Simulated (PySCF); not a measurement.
## Assignment exercise: C4H5N

Structure with atom numbers: `[N:1]#[C:2][CH:3]1[CH2:4][CH2:5]1`. Hydrogens are named by the atom that carries them. Ha(C4), Ha(C5) are cis to C2 on the ring; Hb(C4), Hb(C5) are trans to C2 on the ring.

PySCF 2.14 calculation with GFN2-xTB structure and shieldings: GIAO PBE0/pcSseg-1; gas phase, one averaged value for each set of equivalent atoms, non-relativistic, one conformer.

Shifts are taken against calculated references (same method and geometry level): ¹³C (186.93 ppm) and ¹H (31.72 ppm) against TMS.

(1) Assign these signals to the numbered atoms. ¹³C{¹H} NMR (computed): δ 126.7 (C), 10.1 (CH2), -2.8 (CH).

(2) Assign these signals to the numbered atoms. ¹H NMR (600 MHz, computed): δ 1.12 (m, 1H), 0.94 (m, 2H), 0.89 (m, 2H).

Answers

(1) 
126.7 → C2, nitrile carbon: C≡N carbons fall here, among the sp2 signals but without a proton
10.1 → C4/C5, three-membered-ring carbon: carbons of three-membered rings are unusually shielded
-2.8 → C3, three-membered-ring carbon

(2) 
1.12 → H(C3), hydrogen on a three-membered-ring carbon: cyclopropane-type protons are shielded by the ring
0.94 → Ha(C4)/Ha(C5), hydrogen on a three-membered-ring carbon
0.89 → Hb(C4)/Hb(C5), hydrogen on a three-membered-ring carbon

Ha(C4)/Ha(C5) and Hb(C4)/Hb(C5) lie closer than the usual error of such a calculation, so a measured spectrum could show them in the other order.

Shifts are as computed. Against solution values, carbons near 30 ppm lie about +3 ppm off and those near 130 ppm about +5 ppm. Of 246 compounds with measured shifts, 49 miss one by over three times the rms of a fit or turn the order of signals round; such compounds aren't used in these exercises. Multiplicities follow the n + 1 count of equivalent neighbours, as no J values were calculated; m marks all less simple cases, F and P coupling included.

Cost: the PBE0/pcSseg-1 NMR shielding run behind this (10 atoms in its input) took 6.9 s of wall time on one thread (processor not recorded).
